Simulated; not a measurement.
`CCC(C)=N` + H–F → `CCC(=N)F` + CH₄  (substitution at a C–C bond)

Gas-phase electronic energies from the program, PBE0-D4/def2-TZVP geometries. CCSD(T)/CBS is the MP2 limit (def2-TZVPP, def2-QZVPP) plus CCSD(T) − MP2 in def2-TZVPP, frozen cores. This one scheme is used for every species. Each species was taken in one conformer, which may not be the lowest.

```
   species  CCSD(T)/CBS(def2) energy (Eh)
`CCC(C)=N`                     -212.32280
       H–F                     -100.39570
`CCC(=N)F`                     -272.25658
       CH₄                      -40.46206
```

Problem. Work out ΔE.

Solution. ΔE = (-272.25658) + (-40.46206) − (-212.32280) − (-100.39570) = -0.00014 Eh = -0.4 kJ/mol.

Largest T1 diagnostic among the species: 0.012.

In def2-TZVPP, CCSD(T) changes the Hartree–Fock value by +19.7 kJ/mol (the triples alone add +0.8 kJ/mol) and MP2 changes it by +26.4 kJ/mol. From PBE to PBE0 (25 % exact exchange), in def2-TZVPP and without D4, ΔE moves by +6.5 kJ/mol. The D4 term adds +8.5 kJ/mol with B3LYP and +4.7 kJ/mol with PBE0; it sums over pairs of atoms, weighted by their polarisabilities, and B3LYP, whose exchange is more repulsive, gets the larger term.

B3LYP here is the variant with VWN-RPA as its local correlation; programs differ in this.

Wall-clock times of runs on species here (2 to 14 atoms): PBE0-D4/def2-TZVPP single point (4 runs), 0.15 to 2.1 s each; PBE0-D4/def2-TZVP vibrational analysis (4 runs), 1.2 s to 2.1 min each. They ran on 2 to 4 threads of Arm Neoverse V1 or Intel Xeon Platinum 8581C (where recorded). Some hosts were shared, so the times are rough. The program was a development build.
